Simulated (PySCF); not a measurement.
## Which proton of ethylene glycol is most acidic?

Molecule: ethylene glycol, `OCCO` (C2H6O2). Atom numbers as in the mapped SMILES `[OH:1][CH2:2][CH2:3][OH:4]`.

Level of theory: ωB97X-D3(BJ)/ma-def2-TZVP single points in PySCF, grid level 2; every species was optimised with PBE0-D3(BJ)/ma-def2-SVP. Thermal corrections: PBE0-D3(BJ)/ma-def2-SVP frequencies, unscaled, ideal gas at 298.15 K and 1 bar, quasi-RRHO entropy.

| site | product | ΔH(acid) / kJ/mol | ΔG(acid) / kJ/mol | gas share |
| --- | --- | --- | --- | --- |
| O1 (hydroxyl oxygen) | `[O-]CCO` | 1533 | 1504 | > 99.9 % |
| C2 (methylene carbon) | `O[CH-]CO` | 1682 | 1649 | < 0.1 % |

ΔH and ΔG refer to AH → A⁻ + H⁺ in the gas phase. Shares are Boltzmann weights among the listed products; an error of 10 kJ/mol changes a ratio about 56-fold. Sites whose products fell apart, merged with another or lost in a GFN2-xTB screen aren't listed.

Among these, O1 (hydroxyl oxygen) wins by 145 kJ/mol in gas-phase free energy over C2.

Vertical detachment energies of the anions: `O[CH-]CO` 1.09 eV.

Measured values (NIST Chemistry WebBook, evaluated or the median of agreeing entries): deprotonation enthalpy (ΔH) 1528 kJ/mol (computed 1533, difference 5); gas-phase acidity (ΔG) 1510 kJ/mol (computed 1504, difference -6). These are compared with the most favourable site that keeps the skeleton.

Run with `OMP_NUM_THREADS=1 python redox_run.py task.json out` on 1 thread of Arm Neoverse V1, a shared host. Structures, frequencies and single points: 12 min of wall time.
